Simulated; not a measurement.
Input:
A basis named .json is the Basis Set Exchange file of that set.

Input:
```yaml
crystal:
  periodic: [false, false, false]
  atoms:
    - {symbol: C, position_ang: [0.83746303, 0.09481319, -0.96445335]}
    - {symbol: C, position_ang: [2.06324952, -0.14829068, -0.16658330]}
    - {symbol: C, position_ang: [-0.30755877, 0.79786484, -0.41307968]}
    - {symbol: H, position_ang: [0.69344615, -0.46401561, -1.88145465]}
    - {symbol: H, position_ang: [1.94948445, -1.04538672, 0.45855498]}
    - {symbol: Cl, position_ang: [-1.31412795, -0.35650860, 0.69872479]}
    - {symbol: H, position_ang: [2.93376401, -0.31325886, -0.80354423]}
    - {symbol: H, position_ang: [2.27462115, 0.68230351, 0.51113460]}
    - {symbol: H, position_ang: [-0.04196665, 1.61086036, 0.25712555]}
    - {symbol: H, position_ang: [-1.02809680, 1.12381954, -1.15543980]}
basis:
  gaussian:
    orbitals: cc-pV_D+d_Z.json
magnetization: {spin_polarized: true, initial_magnetization: 1}
correlation: {method: ccsd_t, electrons: outside_noble_gas}
```

What final total energy does it print?

-577.18425 Eh (CCSD(T)/cc-pV(D+d)Z). The basis has 95 functions.

It need not be the lowest isomer of its formula.
